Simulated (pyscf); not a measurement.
PySCF, gas phase, ωB97X-D3(BJ)/def2-SVP geometries.

Question: Estimate the classical barrier height and the reaction energy of H₃C–Sb(CH₃)–CH₃ + NH₃ → H₃C–Sb(CH₃)–NH₂ + CH₄ at ωB97M-D3(BJ)/def2-TZVP. The step runs on the singlet surface, breaks C–Sb, H–N and forms N–Sb, C–H; take the separated reactants as zero.

Answer: ΔE‡ = 47.7 kcal/mol, ΔE = -4.3 kcal/mol. Zero-point energy shifts the barrier by -1.5 kcal/mol. It is a four-centre exchange, with an imaginary mode of 848i cm⁻¹. This is the saddle that the search found; another between the same sides may lie lower. Elements past Kr carry the def2 core potentials, without spin-orbit coupling.
